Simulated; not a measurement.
System: fcc Pd. Method: PBE (plane waves, PAW).

A relaxed, unreconstructed slab of the (100) face has 8 atoms, two equal faces of 7.782 Å² each and an energy of -55781.3340 eV. A bulk cell of 2 atoms with the same orientation and in-plane k mesh has -13945.7091 eV. Energies are extrapolated to zero smearing.

Numerical settings: plane-wave cutoff 500 eV, 20×20×1 k mesh (along the axes of the cell as run), Fermi–Dirac smearing 0.1 eV, scalar-relativistic PAW data made under PBE.

Worked out: γ = (E_slab − N E_bulk per atom)/2A = [-55781.3340 − 8 × (-13945.7091/2)]/(2 × 7.782) = 0.0965 eV/Å². With 16.022 J/m² per eV/Å² this is 1.55 J/m², or 0.75 eV per surface cell and face.
